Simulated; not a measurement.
Input file for the program: R-RI-MP2/aug-cc-pV(T+d)Z on NH3 (SMILES N) with ghost functions, monomers drawn apart or pushed together. Files ending in .json are basis or fitting sets from the Basis Set Exchange.

Input:
```yaml
crystal:
  periodic: [false, false, false]
  atoms:
    - {symbol: N, position_ang: [0.34662042, -0.02955473, 3.93520711]}
    - {symbol: H, position_ang: [0.70423791, 0.81395419, 4.37522361]}
    - {symbol: H, position_ang: [-0.42424065, -0.37967110, 4.49752759]}
    - {symbol: H, position_ang: [1.08694947, -0.72738899, 3.95555606]}
basis:
  gaussian:
    orbitals: aug-cc-pV_T+d_Z.json
    fitting: {mean_field: def2-universal-JKFIT, correlation: aug-cc-pVTZ-RIFIT.json}
    ghost_atoms:
      - {symbol: F, position_ang: [1.22790596, 0.74733588, 0.62885291]}
      - {symbol: Al, position_ang: [-0.27664925, 0.27816578, 1.18905317]}
      - {symbol: F, position_ang: [-0.70809469, -1.29944758, 0.83887727]}
      - {symbol: H, position_ang: [-1.41821794, 1.36067674, 1.21564083]}
magnetization: {spin_polarized: false}
correlation: {method: mp2, electrons: outside_noble_gas}
scf: {lower_state_search: off}
```

The head of its log:

```
WARN dft: RAYON_NUM_THREADS=1 ignored (pool sized by the plan → 1); use --threads N
Functional definition: HF
these checks for a lower state are left out or cut short: stability, starts, cluster_reference, orbital_swaps, neighbouring_geometries, increment
integrals: 0.26 GiB planned
431 factors; integrals over basis functions are off by at most 1.2e0 eV
mean field: 0.44 GiB planned
mean field evaluation 1: about -1527.8272 eV, gradient 3.2e1 eV
mean field evaluation 2: about -1529.2293 eV, gradient 1.8e1 eV
mean field evaluation 4: about -1529.8235 eV, gradient 2.7e-1 eV
mean field evaluation 8: about -1529.8240 eV, gradient 5.3e-7 eV
mean field -1529.82397989 eV, -56.2199943090 hartree, gradient 5.3e-7 eV, S^2 0.000000; 0 other end points of the search recorded, 0 dependent functions left out
1 core orbitals not correlated
649 factors; their error is unknown
reference -1529.82397989 eV, -56.2199943090 hartree; 4, 4 occupied and 280, 280 virtual orbitals, 649 factors
```

Q: Predict the final total energy.

A: -56.4605 hartree.
